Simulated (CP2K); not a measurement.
# [CF3]− (SMILES F[C-](F)F): GFN1-xTB

Aim: the energy change on altering one bond length of [CF3]− at GFN1-xTB, from 2 runs. 

Program for the calculation: CP2K 2026.2.

### Step 1. The system as given

The species is [CF3]− (4 atoms), meant as a singlet with charge -1. As SMILES, `F[C-](F)F`. Geometry: relaxed at PBE0-D4/def2-TZVPD.

Bond lengths: F1–C2 1.420 Å, C2–F3 1.420 Å, C2–F4 1.420 Å. Angles: F1–C2–F3 100.0°, F1–C2–F4 100.0°, F3–C2–F4 100.0°.

### Step 2. The energy at GFN1-xTB

File molecule.inp:

```
&GLOBAL
    PROJECT molecule
    RUN_TYPE ENERGY
    PRINT_LEVEL MEDIUM
&END GLOBAL
&FORCE_EVAL
    METHOD Quickstep
    &DFT
        CHARGE -1
        &QS
            METHOD XTB
            EPS_DEFAULT 1.0E-10
            &XTB
                GFN_TYPE 1
                CHECK_ATOMIC_CHARGES F
            &END XTB
        &END QS
        &POISSON
            PERIODIC NONE
            POISSON_SOLVER ANALYTIC
        &END POISSON
        &SCF
            SCF_GUESS ATOMIC
            EPS_SCF 1.0E-07
            MAX_SCF 30
            &OT
                MINIMIZER DIIS
                PRECONDITIONER FULL_ALL
            &END OT
            &OUTER_SCF
                EPS_SCF 1.0E-07
                MAX_SCF 10
            &END OUTER_SCF
        &END SCF
        &PRINT
            &MOMENTS
                PERIODIC F
                REFERENCE COM
                MAX_MOMENT 1
            &END MOMENTS
            &MO_CUBES
                NLUMO 1
                NHOMO -1
                WRITE_CUBE F
            &END MO_CUBES
            &HIRSHFELD OFF
            &END HIRSHFELD
        &END PRINT
    &END DFT
    &SUBSYS
        &CELL
            ABC 9.9 10.1 8.8
            PERIODIC NONE
        &END CELL
        &COORD
            F      4.003850     5.057950     4.806700
            C      5.159250     4.918650     3.993300
            F      5.896150     3.984750     4.768500
            F      5.844650     6.115250     4.330600
        &END COORD
    &END SUBSYS
&END FORCE_EVAL
```

Run with:

```
$ OMP_NUM_THREADS=1 cp2k.psmp -i molecule.inp -o molecule.out
```

What it wrote:

```text
CP2K| version string:                                       CP2K version 2026.2
[...]
 GLOBAL| Method name                                                        CP2K
[...]
 GLOBAL| Run type                                                         ENERGY
[...]
                             - Atoms:                                          4
[...]
                             - Spherical basis functions:                     16
[...]
 Number of electrons:                                                         26
[...]
     1 OT DIIS     0.15E+00    0.0     0.09000693       -17.6502388982 -1.77E+01
[...]
     9 OT DIIS     0.15E+00    0.0     4.9023E-09       -17.7243476140 -3.32E-12
  *** SCF run converged in     9 steps ***
[...]
 TB_DIPOLE| Moment [Debye]         -0.17067488      -0.25666658      -1.23350998
 TB_DIPOLE| Derivative [a.u.]       0.00000000       0.00000000       0.00000000
[...]
 ENERGY| Total FORCE_EVAL ( QS ) energy [hartree]            -17.724347613953803
[...]
```

It took 2 s on 1 thread of AMD EPYC, shared host; peak memory 0.21 GiB.

### Step 3. The distorted shape at the same level

File mol.inp:

```
&GLOBAL
 PROJECT_NAME mol
 RUN_TYPE ENERGY
 PRINT_LEVEL MEDIUM
&END
&FORCE_EVAL
 METHOD Quickstep
 &DFT
  CHARGE -1
  MULTIPLICITY 1
  &QS
   METHOD XTB
   EPS_DEFAULT 1.0E-10
   &XTB
    GFN_TYPE 1
    CHECK_ATOMIC_CHARGES F
   &END
  &END
  &POISSON
   PERIODIC NONE
   POISSON_SOLVER ANALYTIC
  &END
  &SCF
   SCF_GUESS ATOMIC
   EPS_SCF 1.0E-07
   MAX_SCF 30
   &OT ON
    MINIMIZER DIIS
    PRECONDITIONER FULL_ALL
   &END
   &OUTER_SCF
    EPS_SCF 1.0E-07
    MAX_SCF 10
   &END
  &END
  &PRINT
   &MOMENTS
    PERIODIC F
    REFERENCE COM
    MAX_MOMENT 1
   &END
   &MO_CUBES
    NLUMO 1
    NHOMO -1
    WRITE_CUBE F
   &END
   &HIRSHFELD OFF
   &END
  &END
 &END
 &SUBSYS
  &CELL
   ABC [angstrom] 10 10.3 8.9
   PERIODIC NONE
  &END
  &COORD
   F      3.998580     5.227996     4.817657
   C      5.153980     5.088696     4.004257
   F      6.001420     4.014704     4.895743
   F      5.839380     6.285296     4.341557
  &END
 &END
&END
```

Run with:

```
$ OMP_NUM_THREADS=1 cp2k.psmp mol.inp > mol.out
```

What it wrote:

```text
CP2K| version string:                                       CP2K version 2026.2
[...]
 GLOBAL| Method name                                                        CP2K
[...]
 GLOBAL| Run type                                                         ENERGY
[...]
                             - Atoms:                                          4
[...]
                             - Spherical basis functions:                     16
[...]
 Number of electrons:                                                         26
[...]
     1 OT DIIS     0.15E+00    0.0     0.12134036       -17.6143620695 -1.76E+01
[...]
    12 OT DIIS     0.15E+00    0.0     0.00000003       -17.7149526895 -1.63E-13
  *** SCF run converged in    12 steps ***
[...]
 TB_DIPOLE| Moment [Debye]         -0.65676340       0.48216972      -1.47202287
 TB_DIPOLE| Derivative [a.u.]       0.00000000       0.00000000       0.00000000
[...]
 ENERGY| Total FORCE_EVAL ( QS ) energy [hartree]            -17.714952689468863
[...]
```

Wall time 2 s (1 thread of AMD EPYC, shared host); peak memory 0.21 GiB.

### Step 4. What came out

At GFN1-xTB:

| quantity | value |
| --- | --- |
| first shape: total energy | -17.72435 Eh |
| first shape: HOMO energy | -2.97 eV |
| first shape: dispersion energy | -1.20 kJ/mol |
| distorted shape: total energy | -17.71495 Eh |
| distorted shape: HOMO energy | -3.75 eV |
| distorted shape: dispersion energy | -1.20 kJ/mol |
| energy change with the C2–F3 bond stretched from 1.420 to 1.633 Å | 0.256 eV |

**Reading.** With the C2–F3 bond stretched from 1.420 to 1.633 Å the energy rises by 0.26 eV (5.9 kcal/mol). The first shape isn't relaxed at this level, so the change isn't measured from a minimum.
